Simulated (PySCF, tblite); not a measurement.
# C₂H₂S: changes of charge, part 2 of 2

tblite 0.8.0 and PySCF 2.14.0. Atoms count from 0.

### 10 Relaxing the molecule at PBE0-D3(BJ)/def2-SVP

This step treats C2H2S+ (doublet), labelled `[CH2]C#[S+]` (the label fixes atoms and charge, not where charge and spin sit).

Job settings and geometry (Å):

```
{"job": {"xc": "PBE0", "basis": "def2-SVP", "d3": "d3bj", "grid": 1, "kind": "geom"}, "charge": 1, "multiplicity": 2}
C     -0.590946     0.018376     0.016043
C      0.714394    -0.015074    -0.048376
S      2.255712    -0.057553    -0.121154
H     -1.147259     0.949447     0.079053
H     -1.197861    -0.882832     0.009183
```

The program printed:

```text
step   0  E = -474.81116414  max force = 0.054506
step   1  E = -474.80881663  max force = 0.016778
step   2  E = -474.81162297  max force = 0.013560
step   3  E = -474.81347373  max force = 0.001379
step   4  E = -474.81347089  max force = 0.002080
step   5  E = -474.81350903  max force = 0.000306
step   6  E = -474.81350998  max force = 0.000283
optimisation converged
```

Run time: 6.4 s. Hardware: 1 thread of Arm Neoverse V2, shared host.

Relaxation path: (the energy doesn't fall at every step)

```
step  energy from step 0 (eV)  largest force component (eV/Å)
   0                   0.0000                          2.8028
   1                   0.0639                          0.8628
   2                  -0.0125                          0.6973
   3                  -0.0628                          0.0709
   4                  -0.0628                          0.1070
   5                  -0.0638                          0.0157
   6                  -0.0638                          0.0146
```

Distances of close pairs at the start and the end, largest changes first:

```
 bond  before (Å)  after (Å)  change (Å)
C0–C1       1.307      1.348      +0.040
C1–S2       1.544      1.521      -0.023
C0–H4       1.087      1.101      +0.014
C0–H3       1.086      1.101      +0.014
```

The next job starts from the end point, and lists it.

```
                         at the end point                value
  point group (found at 0.08 Å tolerance)                  C2v
rotational constants (GHz, main isotopes)  277.0, 5.685, 5.571
                                     ⟨S²⟩                0.777
```

### 11 Harmonic vibrations (C₂H₂S+ (doublet), [CH2]C#[S+]): PBE0-D3(BJ)/def2-SVP

Job settings and geometry (Å):

```
{"job": {"xc": "PBE0", "basis": "def2-SVP", "d3": "d3bj", "grid": 2, "kind": "hessian"}, "charge": 1, "multiplicity": 2}
C     -0.572930    -0.001528     0.211619
C      0.683510     0.006563    -0.275692
S      2.101113     0.014525    -0.826011
H     -1.077247     0.946900     0.451947
H     -1.100734    -0.954044     0.373243
```

The program printed:

```text
coarse grid: 5040 points
cycle   1  E = -474.7471954585  dE =  6.357e-01  |g| = 1.549e-01  |ddm| = 1.764e+00
cycle   2  E = -474.7349731788  dE =  1.222e-02  |g| = 2.361e-01  |ddm| = 4.130e-01
cycle   3  E = -474.7629307683  dE = -2.796e-02  |g| = 7.067e-02  |ddm| = 2.390e-01
cycle   4  E = -474.7658704708  dE = -2.940e-03  |g| = 2.358e-02  |ddm| = 1.018e-01
cycle   5  E = -474.7662817036  dE = -4.112e-04  |g| = 1.046e-02  |ddm| = 3.461e-02
cycle   6  E = -474.7663974866  dE = -1.158e-04  |g| = 3.343e-03  |ddm| = 1.532e-02
cycle   7  E = -474.7664312110  dE = -3.372e-05  |g| = 1.365e-03  |ddm| = 1.207e-02
cycle   8  E = -474.7664375835  dE = -6.373e-06  |g| = 5.166e-04  |ddm| = 5.459e-03
final grid: 44912 points
cycle   9  E = -474.8134928771  dE =  6.239e-06  |g| = 5.887e-03  |ddm| = 1.271e-02
cycle  10  E = -474.8133992207  dE =  9.366e-05  |g| = 1.375e-02  |ddm| = 1.776e-02
cycle  11  E = -474.8135144548  dE = -1.152e-04  |g| = 5.516e-04  |ddm| = 1.286e-02
cycle  12  E = -474.8135147486  dE = -2.938e-07  |g| = 2.682e-04  |ddm| = 7.417e-04
cycle  13  E = -474.8135149969  dE = -2.484e-07  |g| = 1.861e-04  |ddm| = 9.817e-04
cycle  14  E = -474.8135151193  dE = -1.224e-07  |g| = 4.360e-05  |ddm| = 9.536e-04
cycle  15  E = -474.8135151286  dE = -9.285e-09  |g| = 1.566e-05  |ddm| = 3.001e-04
cycle  16  E = -474.8135151293  dE = -6.961e-10  |g| = 5.611e-06  |ddm| = 6.407e-05
cycle  17  E = -474.8135151294  dE = -8.379e-11  |g| = 1.927e-06  |ddm| = 2.057e-05
converged SCF energy = -474.8135151294

mode    cm-1
  1     340.4
  2     356.7
  3     852.4
  4     898.9
  5     918.6
  6    1345.7
  7    1643.6
  8    3113.9
  9    3231.6
ZPE 75.973  H(298)-E 88.270  G(298)-E 10.837 kJ/mol  S 259.71 J/(mol K)
```

Run time: 19 s. Hardware: 1 thread of Arm Neoverse V2, shared host; peak memory 0.79 GiB.

Zero-point energy 75.97 kJ/mol (xTB gave 72.44).

### 12 Single point (C2H2S): wB97X-D3(BJ)/ma-def2-TZVP

Geometry: PBE0-D3(BJ)/def2-SVP, that of another charge or spin state.

Job settings and geometry (Å):

```
{"job": {"kind": "sp", "xc": "wB97X", "basis": "ma-def2-TZVP", "d3": "d3bj", "grid": 2}, "charge": 0, "multiplicity": 1}
C     -0.572930    -0.001528     0.211619
C      0.683510     0.006563    -0.275692
S      2.101113     0.014525    -0.826011
H     -1.077247     0.946900     0.451947
H     -1.100734    -0.954044     0.373243
```

The program printed:

```text
coarse grid: 5040 points
cycle   1  E = -475.6049476859  dE =  3.662e-01  |g| = 3.016e-01  |ddm| = 1.861e+00
cycle   2  E = -475.6057771969  dE = -8.295e-04  |g| = 3.500e-01  |ddm| = 4.347e-01
cycle   3  E = -475.6338463941  dE = -2.807e-02  |g| = 2.843e-02  |ddm| = 2.151e-01
cycle   4  E = -475.6342442877  dE = -3.979e-04  |g| = 1.277e-02  |ddm| = 5.926e-02
cycle   5  E = -475.6343407476  dE = -9.646e-05  |g| = 7.281e-03  |ddm| = 2.290e-02
cycle   6  E = -475.6343688545  dE = -2.811e-05  |g| = 2.576e-03  |ddm| = 1.051e-02
cycle   7  E = -475.6343777441  dE = -8.890e-06  |g| = 7.983e-04  |ddm| = 7.794e-03
final grid: 44912 points
cycle   8  E = -475.6318103214  dE = -1.348e-05  |g| = 2.525e-03  |ddm| = 4.039e-02
cycle   9  E = -475.6318100663  dE =  2.552e-07  |g| = 2.822e-03  |ddm| = 3.931e-03
cycle  10  E = -475.6318119786  dE = -1.912e-06  |g| = 1.495e-04  |ddm| = 2.199e-03
cycle  11  E = -475.6318119935  dE = -1.486e-08  |g| = 1.120e-04  |ddm| = 3.303e-04
cycle  12  E = -475.6318119977  dE = -4.215e-09  |g| = 3.433e-05  |ddm| = 9.803e-05
converged SCF energy = -475.6318119977
```

Run time: 1.5 s. Hardware: 1 thread of Arm Neoverse V2, shared host; peak memory 0.46 GiB.

### 13 Single point (C2H2S+ (doublet), [CH2]C#[S+]): wB97X-D3(BJ)/ma-def2-TZVP

Geometry: PBE0-D3(BJ)/def2-SVP.

Job settings and geometry (Å):

```
{"job": {"kind": "sp", "xc": "wB97X", "basis": "ma-def2-TZVP", "d3": "d3bj", "grid": 2}, "charge": 1, "multiplicity": 2}
C     -0.572930    -0.001528     0.211619
C      0.683510     0.006563    -0.275692
S      2.101113     0.014525    -0.826011
H     -1.077247     0.946900     0.451947
H     -1.100734    -0.954044     0.373243
```

The program printed:

```text
final grid: 44912 points
cycle   1  E = -475.3009288851  dE = -2.649e-02  |g| = 1.099e-01  |ddm| = 3.732e-01
cycle   2  E = -475.3035065669  dE = -2.578e-03  |g| = 8.247e-02  |ddm| = 1.653e-01
cycle   3  E = -475.3069721651  dE = -3.466e-03  |g| = 2.864e-02  |ddm| = 6.560e-02
cycle   4  E = -475.3074660835  dE = -4.939e-04  |g| = 8.488e-03  |ddm| = 2.553e-02
cycle   5  E = -475.3076651976  dE = -1.991e-04  |g| = 4.240e-03  |ddm| = 1.804e-02
cycle   6  E = -475.3077125444  dE = -4.735e-05  |g| = 2.289e-03  |ddm| = 8.789e-03
cycle   7  E = -475.3077257250  dE = -1.318e-05  |g| = 9.846e-04  |ddm| = 4.817e-03
cycle   8  E = -475.3077305639  dE = -4.839e-06  |g| = 5.224e-04  |ddm| = 3.311e-03
cycle   9  E = -475.3077325634  dE = -1.999e-06  |g| = 2.131e-04  |ddm| = 2.669e-03
cycle  10  E = -475.3077328633  dE = -2.999e-07  |g| = 8.770e-05  |ddm| = 1.095e-03
cycle  11  E = -475.3077328998  dE = -3.653e-08  |g| = 2.210e-05  |ddm| = 4.398e-04
cycle  12  E = -475.3077329021  dE = -2.247e-09  |g| = 9.630e-06  |ddm| = 8.767e-05
converged SCF energy = -475.3077329021
```

Run time: 3.4 s. Hardware: 1 thread of Arm Neoverse V2, shared host; peak memory 0.46 GiB.

### 14 Single point (C2H2S): wB97X-D3(BJ)/ma-def2-TZVP in N,N-dimethylformamide

Geometry: PBE0-D3(BJ)/def2-SVP.

Job settings and geometry (Å):

```
{"job": {"kind": "sp", "xc": "wB97X", "basis": "ma-def2-TZVP", "d3": "d3bj", "grid": 2, "solvent": "N,N-dimethylformamide"}, "charge": 0, "multiplicity": 1}
C     -0.610180     0.016301     0.024037
C      0.699347    -0.015553    -0.040281
S      2.256176    -0.053562    -0.116570
H     -1.138922     0.970387     0.103151
H     -1.189625    -0.910914    -0.001218
```

The program printed:

```text
final grid: 44912 points
cycle   1  E = -475.6380290815  dE = -3.562e-04  |g| = 1.022e-02  |ddm| = 1.096e-01
cycle   2  E = -475.6380796291  dE = -5.055e-05  |g| = 6.109e-03  |ddm| = 4.361e-02
cycle   3  E = -475.6380933665  dE = -1.374e-05  |g| = 2.680e-03  |ddm| = 9.152e-03
cycle   4  E = -475.6380986088  dE = -5.242e-06  |g| = 7.155e-04  |ddm| = 1.022e-02
cycle   5  E = -475.6380989627  dE = -3.539e-07  |g| = 2.914e-04  |ddm| = 2.358e-03
cycle   6  E = -475.6380990169  dE = -5.418e-08  |g| = 1.195e-04  |ddm| = 9.060e-04
cycle   7  E = -475.6380990254  dE = -8.477e-09  |g| = 4.095e-05  |ddm| = 4.277e-04
converged SCF energy = -475.6380990254
```

Run time: 1.4 s. Hardware: 1 thread of Arm Neoverse V2, shared host; peak memory 0.46 GiB.

### 15 Single point (C₂H₂S+ (doublet), [CH2]C#[S+]): wB97X-D3(BJ)/ma-def2-TZVP in N,N-dimethylformamide

Geometry: PBE0-D3(BJ)/def2-SVP.

Job settings and geometry (Å):

```
{"job": {"kind": "sp", "xc": "wB97X", "basis": "ma-def2-TZVP", "d3": "d3bj", "grid": 2, "solvent": "N,N-dimethylformamide"}, "charge": 1, "multiplicity": 2}
C     -0.572930    -0.001528     0.211619
C      0.683510     0.006563    -0.275692
S      2.101113     0.014525    -0.826011
H     -1.077247     0.946900     0.451947
H     -1.100734    -0.954044     0.373243
```

The program printed:

```text
final grid: 44912 points
cycle   1  E = -475.4046500451  dE = -1.774e-04  |g| = 1.026e-02  |ddm| = 8.461e-02
cycle   2  E = -475.4046574487  dE = -7.404e-06  |g| = 1.024e-02  |ddm| = 2.480e-02
cycle   3  E = -475.4047097407  dE = -5.229e-05  |g| = 1.206e-03  |ddm| = 8.190e-03
cycle   4  E = -475.4047117594  dE = -2.019e-06  |g| = 4.396e-04  |ddm| = 4.041e-03
cycle   5  E = -475.4047120502  dE = -2.908e-07  |g| = 1.813e-04  |ddm| = 9.806e-04
cycle   6  E = -475.4047121484  dE = -9.817e-08  |g| = 1.116e-04  |ddm| = 4.273e-04
cycle   7  E = -475.4047121913  dE = -4.290e-08  |g| = 5.019e-05  |ddm| = 2.969e-04
cycle   8  E = -475.4047122071  dE = -1.577e-08  |g| = 2.288e-05  |ddm| = 2.078e-04
cycle   9  E = -475.4047122104  dE = -3.279e-09  |g| = 1.182e-05  |ddm| = 9.809e-05
converged SCF energy = -475.4047122104
```

Wall time 2.8 s (1 thread of Arm Neoverse V2, shared host); peak memory 0.47 GiB.

### 16 Changes of charge: wB97X-D3(BJ)/ma-def2-TZVP

This step combines the energies above: geometries from PBE0-D3(BJ)/def2-SVP, zero-point and thermal terms from PBE0-D3(BJ)/def2-SVP.

Job settings and geometry (Å):

```
{"job": {"kind": "rx", "dirs": [1], "geom": {"xc": "PBE0", "basis": "def2-SVP", "d3": "d3bj", "grid": 1}, "hess": 1, "level": {"xc": "wB97X", "basis": "ma-def2-TZVP", "d3": "d3bj", "solvents": ["N,N-dimethylformamide"]}}, "charge": 0, "multiplicity": 1}
C     -0.610180     0.016301     0.024037
C      0.699347    -0.015553    -0.040281
S      2.256176    -0.053562    -0.116570
H     -1.138922     0.970387     0.103151
H     -1.189625    -0.910914    -0.001218
```

Output (the driver's rows laid out field by field):

```text
ionisation and electron attachment, wB97X-D3(BJ)/ma-def2-TZVP // PBE0-D3(BJ)/def2-SVP

row 1
  change                  oxidation
  charge                  1
  multiplicity            2
  vertical_ev             8.9737
  vertical_s2             0.789
  formula                 C2H2S
  smiles                  [CH2]C#[S+]
  kept                    yes
  pieces                  1
  point_group             C2v
  adiabatic_electronic_ev 8.901
  adiabatic_ev            8.8862
  free_energy_ev          8.8665
  s2                      0.787
  bonds_moved             1 2 1.559 1.521; 0 1 1.311 1.348; 0 4 1.094 1.101; 0 3 1.094 1.101
  spin_on                 0 C 0.616; 2 S 0.602; 1 C -0.182
  charge_moved            2 S 0.567; 0 C 0.285
  vertical_back_ev        8.8186
  relaxation_parent_ev    0.0824
  relaxation_ion_ev       0.0727
  reorganisation_ev       0.1551
  solution                solvent N,N-dimethylformamide, absolute_potential_v 6.3163, solvation_parent_kj -8.56, solvation_ion_kj -254.62
```

Wall time 52 s (1 thread of Arm Neoverse V2, shared host); peak memory 0.47 GiB.

Energy taken up on oxidation, or given off on reduction (eV; adiabatic with zero-point energy):

```
                    change      product  vertical  adiabatic  free energy  reorganisation  ⟨S²⟩
oxidation (multiplicity 2)  [CH2]C#[S+]      8.97       8.89         8.87            0.16  0.79
```

On oxidation to multiplicity 2 charge changes most on S2 (+0.57 e), C0 (+0.28 e); the spin sits on C0 (0.62), S2 (0.60), C1 (-0.18); the bond C1–S2 goes from 1.559 to 1.521 Å; the absolute potential is 6.32 V in N,N-dimethylformamide.

### 17 Summary of results

What follows sums up all 2 parts.

| quantity | value |
| --- | --- |
| strongest single infrared mode (GFN2-xTB) | 1908 cm⁻¹, 443 km/mol |
| zero-point energy (GFN2-xTB) | 17.9 kcal/mol |
| point group | C2v |
| rotational constants (main isotopes) | 282.29, 5.65, 5.54 GHz |
| ionisation energy (wB97X-D3(BJ)/ma-def2-TZVP) | vertical 8.97 eV, adiabatic 8.89 eV |

In words: No mode is imaginary among the 9: a minimum at this level. The strongest single mode, at 1908 cm⁻¹, moves mainly C1. GFN2-xTB is a fitted tight-binding method: band positions and strengths are rough. Its intensities can rank the bands wrongly. Over 2 steps the energy fell by 0.025 eV; of the close pairs, C0–C1 changed most, 1.293 to 1.311 Å (PBE0/def2-SVP). At wB97X-D3(BJ)/ma-def2-TZVP, relaxation with the zero-point term after oxidation moves the energy taken up from 8.97 eV (vertical) to 8.89 eV (adiabatic, with zero-point energy).
